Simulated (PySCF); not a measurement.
# BH2F (SMILES BF) at BCCD(T)/STO-3G

What is the energy change on altering one bond length of BH2F at BCCD(T)/STO-3G? Input form: a Python script.

The calculation is run with PySCF 2.14.0.

7 further runs of the same task are left out: 7 set aside as unsound or not needed.

## Step 1: The structure to begin with

BH2F has 4 atoms, charge 0, and is taken as a singlet. SMILES: `BF`. Geometry: relaxed at PBE0-D4/def2-TZVP.

Bond lengths: B1–F2 1.317 Å, B1–H3 1.197 Å, B1–H4 1.198 Å. Angles: F2–B1–H3 117.8°, F2–B1–H4 117.8°, H3–B1–H4 124.4°.

## Step 2: The energy at BCCD(T)/STO-3G

Contents of run.py:

```python
# BF
from pyscf import gto, cc
from pyscf.cc.bccd import bccd_kernel_

mol = gto.M(
    atom='''
B     -0.051590    -0.007559    -0.058204
F      2.005377    -0.560682     1.228133
H     -1.913348    -1.226621     0.351867
H      0.064629     1.681100    -1.560158
''',
    verbose=3,
    max_memory=1860,
    basis='sto-3g',
    spin=0,
    unit='bohr',
)

mf = mol.RHF()
mf.conv_tol = 1e-10
mf.kernel()
if not mf.converged:
    mf = mf.newton().run(mf.mo_coeff, mf.mo_occ)

mycc = cc.CCSD(mf, frozen=2).run()
mycc = bccd_kernel_(mycc, diis=True)
e_t = mycc.ccsd_t()
e_final = mycc.e_tot + e_t
print('E = %.10f Eh' % e_final)
```

Launch:

```
$ OMP_NUM_THREADS=1 python run.py
```

What it wrote:

```text
converged SCF energy = -123.601509941467
E(CCSD) = -123.6809658039233  E_corr = -0.07945586245604673
BCCD loop starts.

******** <class 'pyscf.cc.ccsd.CCSD'> ********
CC2 = 0
CCSD nocc = 6, nmo = 10
frozen orbitals 2
max_cycle = 50
direct = 0
conv_tol = 1e-07
conv_tol_normt = 1e-05
diis_space = 6
diis_start_cycle = 0
diis_start_energy_diff = 1e+09
Init E_corr(CCSD) = -0.0768844446356161
cycle = 1  E_corr(CCSD) = -0.0918463368243915  dE = -0.0149618922  norm(t1,t2) = 0.0728794
cycle = 2  E_corr(CCSD) = -0.0855514270675109  dE = 0.00629490976  norm(t1,t2) = 0.0183176
cycle = 3  E_corr(CCSD) = -0.0867811281215864  dE = -0.00122970105  norm(t1,t2) = 0.0103755
cycle = 4  E_corr(CCSD) = -0.0864751229175617  dE = 0.000306005204  norm(t1,t2) = 0.00473923
cycle = 5  E_corr(CCSD) = -0.0864781666129913  dE = -3.04369543e-06  norm(t1,t2) = 0.000748503
cycle = 6  E_corr(CCSD) = -0.0864673449688645  dE = 1.08216441e-05  norm(t1,t2) = 0.000212931
cycle = 7  E_corr(CCSD) = -0.0864649368008315  dE = 2.40816803e-06  norm(t1,t2) = 3.67584e-05
cycle = 8  E_corr(CCSD) = -0.0864648949780318  dE = 4.18227996e-08  norm(t1,t2) = 9.62636e-06
CCSD converged
E(CCSD) = -123.6794926416082  E_corr = -0.08646489497803182
BCC iter:    0  E:    -123.679492641608  dE:    1.473e-03  |t1|:    1.272e-02

******** <class 'pyscf.cc.ccsd.CCSD'> ********
CC2 = 0
CCSD nocc = 6, nmo = 10
frozen orbitals 2
max_cycle = 50
direct = 0
conv_tol = 1e-07
conv_tol_normt = 1e-05
diis_space = 6
diis_start_cycle = 0
diis_start_energy_diff = 1e+09
Init E_corr(CCSD) = -0.0850947147120909
cycle = 1  E_corr(CCSD) = -0.0832232078606633  dE = 0.00187150685  norm(t1,t2) = 0.0126802
cycle = 2  E_corr(CCSD) = -0.0841944662535554  dE = -0.000971258393  norm(t1,t2) = 0.00264211
cycle = 3  E_corr(CCSD) = -0.0840401466181357  dE = 0.000154319635  norm(t1,t2) = 0.00131825
cycle = 4  E_corr(CCSD) = -0.0840914785569344  dE = -5.13319388e-05  norm(t1,t2) = 0.000400844
cycle = 5  E_corr(CCSD) = -0.0840947554019909  dE = -3.27684506e-06  norm(t1,t2) = 0.000105024
cycle = 6  E_corr(CCSD) = -0.0840955702926658  dE = -8.14890675e-07  norm(t1,t2) = 2.82263e-05
cycle = 7  E_corr(CCSD) = -0.0840955197879397  dE = 5.05047261e-08  norm(t1,t2) = 7.00829e-06
CCSD converged
E(CCSD) = -123.6797731745933  E_corr = -0.08409551978793969
BCC iter:    1  E:    -123.679773174593  dE:   -2.805e-04  |t1|:    1.081e-03

******** <class 'pyscf.cc.ccsd.CCSD'> ********
CC2 = 0
CCSD nocc = 6, nmo = 10
frozen orbitals 2
max_cycle = 50
direct = 0
conv_tol = 1e-07
conv_tol_normt = 1e-05
diis_space = 6
diis_start_cycle = 0
diis_start_energy_diff = 1e+09
Init E_corr(CCSD) = -0.0841743181308004
cycle = 1  E_corr(CCSD) = -0.0843344364767843  dE = -0.000160118346  norm(t1,t2) = 0.000956336
cycle = 2  E_corr(CCSD) = -0.084256975444995  dE = 7.74610318e-05  norm(t1,t2) = 0.000226841
cycle = 3  E_corr(CCSD) = -0.0842701301760134  dE = -1.3154731e-05  norm(t1,t2) = 0.000127704
cycle = 4  E_corr(CCSD) = -0.0842652336445327  dE = 4.89653148e-06  norm(t1,t2) = 5.74232e-05
cycle = 5  E_corr(CCSD) = -0.0842653251191581  dE = -9.14746253e-08  norm(t1,t2) = 1.0457e-05
cycle = 6  E_corr(CCSD) = -0.0842652563369585  dE = 6.87821996e-08  norm(t1,t2) = 2.46537e-06
CCSD converged
E(CCSD) = -123.6797535511308  E_corr = -0.0842652563369585
BCC iter:    2  E:    -123.679753551131  dE:    1.962e-05  |t1|:    8.035e-06
CCSD(T) correction = -0.00530746923451504
E = -123.6850610204 Eh
```

Run time: 1.1 s. Hardware: 1 thread of Arm Neoverse V1, shared host; peak memory 0.12 GiB.

## Step 3: The distorted shape

Contents of geometry.xyz:

```xyz
4
BFH2
B     -0.076500    -0.718878     0.605038
F      1.012000    -1.011578     1.285738
H     -1.061700    -1.363978     0.822038
H      0.034200     0.889600    -0.825600
```

Contents of calc.py:

```python
from pyscf import gto, scf, cc
from pyscf.cc.bccd import bccd_kernel_

mol = gto.M(
    atom='geometry.xyz',
    charge=0,
    max_memory=1860,
    basis='sto-3g',
    verbose=3,
)

calc0 = scf.RHF(mol)
calc0.conv_tol = 1e-10
calc0.kernel()
if not calc0.converged:
    calc0 = calc0.newton().run(calc0.mo_coeff, calc0.mo_occ)

mycc = cc.CCSD(calc0, frozen=2).run()
mycc = bccd_kernel_(mycc, diis=True)
e_t = mycc.ccsd_t()
etot = mycc.e_tot + e_t
print('E = %.10f Eh' % etot)
```

Launch:

```
$ OMP_NUM_THREADS=1 python calc.py
```

What it wrote:

```text
converged SCF energy = -123.384712529229
E(CCSD) = -123.5292098289938  E_corr = -0.1444972997646397
BCCD loop starts.

******** <class 'pyscf.cc.ccsd.CCSD'> ********
CC2 = 0
CCSD nocc = 6, nmo = 10
frozen orbitals 2
max_cycle = 50
direct = 0
conv_tol = 1e-07
conv_tol_normt = 1e-05
diis_space = 6
diis_start_cycle = 0
diis_start_energy_diff = 1e+09
Init E_corr(CCSD) = -0.140691759132361
cycle = 1  E_corr(CCSD) = -0.159725752638449  dE = -0.0190339935  norm(t1,t2) = 0.0895289
cycle = 2  E_corr(CCSD) = -0.152004770331315  dE = 0.00772098231  norm(t1,t2) = 0.019892
cycle = 3  E_corr(CCSD) = -0.153561856247805  dE = -0.00155708592  norm(t1,t2) = 0.0115733
cycle = 4  E_corr(CCSD) = -0.15324556515895  dE = 0.000316291089  norm(t1,t2) = 0.00465032
cycle = 5  E_corr(CCSD) = -0.153210244105366  dE = 3.53210536e-05  norm(t1,t2) = 0.00173124
cycle = 6  E_corr(CCSD) = -0.153212066761222  dE = -1.82265586e-06  norm(t1,t2) = 0.00059253
cycle = 7  E_corr(CCSD) = -0.153205019871189  dE = 7.04689003e-06  norm(t1,t2) = 0.000146258
cycle = 8  E_corr(CCSD) = -0.153200697983842  dE = 4.32188735e-06  norm(t1,t2) = 6.10032e-05
cycle = 9  E_corr(CCSD) = -0.15319704580211  dE = 3.65218173e-06  norm(t1,t2) = 2.67911e-05
cycle = 10  E_corr(CCSD) = -0.153196303810388  dE = 7.41991723e-07  norm(t1,t2) = 5.03766e-06
cycle = 11  E_corr(CCSD) = -0.153196250371173  dE = 5.34392144e-08  norm(t1,t2) = 1.98133e-06
CCSD converged
E(CCSD) = -123.527474527177  E_corr = -0.1531962503711733
BCC iter:    0  E:    -123.527474527177  dE:    1.735e-03  |t1|:    1.959e-02

******** <class 'pyscf.cc.ccsd.CCSD'> ********
CC2 = 0
CCSD nocc = 6, nmo = 10
frozen orbitals 2
max_cycle = 50
direct = 0
conv_tol = 1e-07
conv_tol_normt = 1e-05
diis_space = 6
diis_start_cycle = 0
diis_start_energy_diff = 1e+09
Init E_corr(CCSD) = -0.1512744350995
cycle = 1  E_corr(CCSD) = -0.148442215258837  dE = 0.00283221984  norm(t1,t2) = 0.0216842
cycle = 2  E_corr(CCSD) = -0.149856421732962  dE = -0.00141420647  norm(t1,t2) = 0.00334879
cycle = 3  E_corr(CCSD) = -0.149658530659879  dE = 0.000197891073  norm(t1,t2) = 0.00163269
cycle = 4  E_corr(CCSD) = -0.149752412259436  dE = -9.38815996e-05  norm(t1,t2) = 0.000434114
cycle = 5  E_corr(CCSD) = -0.149769109249241  dE = -1.66969898e-05  norm(t1,t2) = 0.000173891
cycle = 6  E_corr(CCSD) = -0.149773723925455  dE = -4.61467621e-06  norm(t1,t2) = 6.84076e-05
cycle = 7  E_corr(CCSD) = -0.14977427917719  dE = -5.55251735e-07  norm(t1,t2) = 2.21453e-05
cycle = 8  E_corr(CCSD) = -0.149774037156325  dE = 2.42020866e-07  norm(t1,t2) = 6.62611e-06
cycle = 9  E_corr(CCSD) = -0.149773928093864  dE = 1.0906246e-07  norm(t1,t2) = 2.40501e-06
cycle = 10  E_corr(CCSD) = -0.149774003163772  dE = -7.50699077e-08  norm(t1,t2) = 7.49043e-07
CCSD converged
E(CCSD) = -123.5278147430142  E_corr = -0.1497740031637722
BCC iter:    1  E:    -123.527814743014  dE:   -3.402e-04  |t1|:    2.374e-03

******** <class 'pyscf.cc.ccsd.CCSD'> ********
CC2 = 0
CCSD nocc = 6, nmo = 10
frozen orbitals 2
max_cycle = 50
direct = 0
conv_tol = 1e-07
conv_tol_normt = 1e-05
diis_space = 6
diis_start_cycle = 0
diis_start_energy_diff = 1e+09
Init E_corr(CCSD) = -0.149844572074043
cycle = 1  E_corr(CCSD) = -0.150062908175699  dE = -0.000218336102  norm(t1,t2) = 0.00260534
cycle = 2  E_corr(CCSD) = -0.149995818887424  dE = 6.70892883e-05  norm(t1,t2) = 0.000332183
cycle = 3  E_corr(CCSD) = -0.149991222142564  dE = 4.59674486e-06  norm(t1,t2) = 0.000150773
cycle = 4  E_corr(CCSD) = -0.149983917849845  dE = 7.30429272e-06  norm(t1,t2) = 5.81834e-05
cycle = 5  E_corr(CCSD) = -0.149979243655101  dE = 4.67419474e-06  norm(t1,t2) = 2.36935e-05
cycle = 6  E_corr(CCSD) = -0.149979307213306  dE = -6.3558205e-08  norm(t1,t2) = 8.63059e-06
CCSD converged
E(CCSD) = -123.5278050438904  E_corr = -0.1499793072133055
BCC iter:    2  E:    -123.527805043890  dE:    9.699e-06  |t1|:    3.435e-04

******** <class 'pyscf.cc.ccsd.CCSD'> ********
CC2 = 0
CCSD nocc = 6, nmo = 10
frozen orbitals 2
max_cycle = 50
direct = 0
conv_tol = 1e-07
conv_tol_normt = 1e-05
diis_space = 6
diis_start_cycle = 0
diis_start_energy_diff = 1e+09
Init E_corr(CCSD) = -0.149990593293793
cycle = 1  E_corr(CCSD) = -0.150005748622229  dE = -1.51553284e-05  norm(t1,t2) = 0.000332864
cycle = 2  E_corr(CCSD) = -0.149991458310308  dE = 1.42903119e-05  norm(t1,t2) = 6.41684e-05
cycle = 3  E_corr(CCSD) = -0.149996345371385  dE = -4.88706108e-06  norm(t1,t2) = 4.28889e-05
cycle = 4  E_corr(CCSD) = -0.149997474914324  dE = -1.12954294e-06  norm(t1,t2) = 1.3378e-05
cycle = 5  E_corr(CCSD) = -0.149997530316053  dE = -5.54017297e-08  norm(t1,t2) = 3.68493e-06
CCSD converged
E(CCSD) = -123.527800459003  E_corr = -0.1499975303160533
BCC iter:    3  E:    -123.527800459003  dE:    4.585e-06  |t1|:    4.522e-06
CCSD(T) correction = -0.00859201578865835
E = -123.5363924748 Eh
```

It took 1.1 s on 1 thread of Arm Neoverse V1, shared host; peak memory 0.1 GiB.

## Step 4: Results

Level: BCCD(T)/STO-3G, 2 core orbitals frozen.

| quantity | value |
| --- | --- |
| first shape: total energy | -123.68506 Eh |
| first shape: correlation energy (2 core orbitals frozen) | -83.6 mEh |
| first shape: (T) correction | -5.31 mEh |
| distorted shape: total energy | -123.53639 Eh |
| distorted shape: correlation energy (2 core orbitals frozen) | -151.7 mEh |
| distorted shape: (T) correction | -8.59 mEh |
| energy change with the B1–H4 bond stretched from 1.198 to 2.156 Å | 4.045 eV |

What this shows: With the B1–H4 bond stretched from 1.198 to 2.156 Å the energy rises by 4.05 eV (93 kcal/mol). The first shape isn't relaxed at this level, so the change isn't measured from a minimum. The minimal basis adds a large error of its own. The triples (first shape) make up 6.4 % of the correlation energy. The triples (distorted shape) make up 5.7 % of the correlation energy.
